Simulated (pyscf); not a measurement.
**Atom transfer: •H₂Si–Cl + SiH₂ [singlet] → SiH₂ [singlet] + •H₂Si–Cl**

Gas phase, doublet surface, charge 0. Bonds broken: Si1–Cl2. Bonds formed: Cl2–Si5. Structures and frequencies: ωB97X-D3(BJ)/def2-SVP in PySCF.

Transition state (Å):

```xyz
7

Si    -1.3777    -0.4874     1.4593
Cl     0.3369     0.8565     0.9151
H     -0.8198    -1.7343     0.8201
H     -2.3239     0.0537     0.4148
Si     0.1813     0.5371    -1.3020
H     -1.2434     1.0130    -1.4378
H      0.0474    -0.9645    -1.2239
```

One imaginary mode, 630i cm⁻¹; descent along it reached the two sides named, in the forms told below.

```csv
bond,change,reactant side (Å),saddle,product side
Si1–Cl2,breaks,2.123,2.245,2.518
Cl2–Si5,forms,2.518,2.245,2.123
```

Electronic energies relative to the separated reactants (kJ/mol):

```
level                   barrier  reaction energy  reverse barrier
----------------------  -------  ---------------  ---------------
ωB97X-D3(BJ)/def2-TZVP    -43.9              0.0            -43.9
PBE/def2-TZVP             -75.4              0.0            -75.4
r²SCAN/def2-TZVP          -66.5              0.0            -66.5
B3LYP-D3(BJ)/def2-TZVP    -59.0              0.0            -59.0
PBE0-D3(BJ)/def2-TZVP     -65.0              0.0            -65.0
M06-2X/def2-TZVP          -35.2              0.0            -35.2
ωB97M-D3(BJ)/def2-TZVP    -33.4              0.0            -33.4
HF/def2-TZVP               65.9              0.0             65.9
```

With ωB97M-D3(BJ)/def2-TZVP energies and thermal terms (ideal gas, 1 atm, RRHO with modes under 100 cm⁻¹ raised to 100, one conformer, R ln 2 for chiral ones without a mode under 150 cm⁻¹), in kJ/mol:

```json
[
 {"T (K)": "298", "ΔH‡": "-29.2", "ΔG‡": "16.1", "ΔH": "0.0", "ΔG": "0.0"},
 {"T (K)": "600", "ΔH‡": "-27.8", "ΔG‡": "61.5", "ΔH": "0.0", "ΔG": "0.0"},
 {"T (K)": "900", "ΔH‡": "-25.6", "ΔG‡": "105.7", "ΔH": "0.0", "ΔG": "0.0"},
 {"T (K)": "1200", "ΔH‡": "-23.3", "ΔG‡": "149.1", "ΔH": "0.0", "ΔG": "0.0"}
]
```

On the reactant side the descent ends in an adduct with a Cl–Si contact, 59.7 kJ/mol under the separated species and 15.8 kJ/mol under the saddle at ωB97X-D3(BJ)/def2-TZVP. On the product side the descent ends in an adduct with a Cl–Si contact, 59.7 kJ/mol under the separated species and 15.8 kJ/mol under the saddle at ωB97X-D3(BJ)/def2-TZVP. At ωB97X-D3(BJ)/def2-TZVP, B3LYP-D3(BJ), M06-2X, ωB97M-D3(BJ) the saddle lies under the separated reactants, which points to a path from their complex (located at ωB97X-D3(BJ) alone). At PBE, r²SCAN, PBE0-D3(BJ) this geometry lies under the reactants; that is no barrier but a single point on another level's saddle; the exchange is symmetric, so neither side is favoured, and the adducts weren't computed at these levels, so whether a barrier remains between them is open. At ωB97X-D3(BJ)/def2-TZVP, B3LYP-D3(BJ), M06-2X, ωB97M-D3(BJ) the saddle lies under the separated products, which points to a path from their complex (located at ωB97X-D3(BJ) alone). At PBE, r²SCAN, PBE0-D3(BJ) this geometry lies under the separated products by the same amount as under the reactants, since both sides are the same species. What is counted as formed (Cl–Si) is already present as a longer contact in the reactant adduct; forming that adduct is a step of its own. What is counted as broken (Cl–Si) persists as a longer contact in the product adduct; parting that adduct is a step of its own. One saddle was located; it need not be the lowest between these sides. The angle at the transferred Cl is 96°: a side-on saddle.
